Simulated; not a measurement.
`OC(O)F`, relaxed with RKS PBE-D4/def2-SVP in the Gaussian-basis code of the program from a rough embedded geometry. The force threshold is 0.03 eV/Å; the program also tests the step.

Charge 0, multiplicity 1.

Start:

```xyz
7

O     0.870   -0.019   -0.869
C    -0.029   -0.337    0.107
O    -0.815    0.766    0.304
F     0.646   -0.432    1.249
H     0.333   -0.005   -1.723
H    -0.633   -1.233   -0.109
H    -0.371    1.260    1.042
```

| step | energy (eV) | largest force (eV/Å) | largest move (Å) |
| --- | --- | --- | --- |
| 1 | -7882.3057 | 1.997 | 0.000 |
| 2 | -7882.6170 | 0.528 | 0.084 |
| 3 | -7882.6638 | 0.439 | 0.082 |
| 4 | -7882.7002 | 0.240 | 0.139 |
| 5 | -7882.7160 | 0.191 | 0.087 |
| 6 (rejected) | -7882.7038 | 0.907 | 0.174 |
| 7 | -7882.7262 | 0.153 | 0.082 |
| 8 | -7882.7301 | 0.062 | 0.028 |
| 9 | -7882.7307 | 0.032 | 0.018 |
| 10 | -7882.7308 | 0.013 | 0.004 |

End:

```xyz
7

O     0.874   -0.024   -0.830
C    -0.035   -0.359    0.169
O    -0.913    0.663    0.465
F     0.744   -0.670    1.255
H     0.352    0.186   -1.626
H    -0.663   -1.248   -0.077
H    -0.360    1.452    0.645
```

Hardware: 2 threads of an Arm Neoverse V1 on a shared host. Wall time 11 s, peak host memory 0.13 GiB.
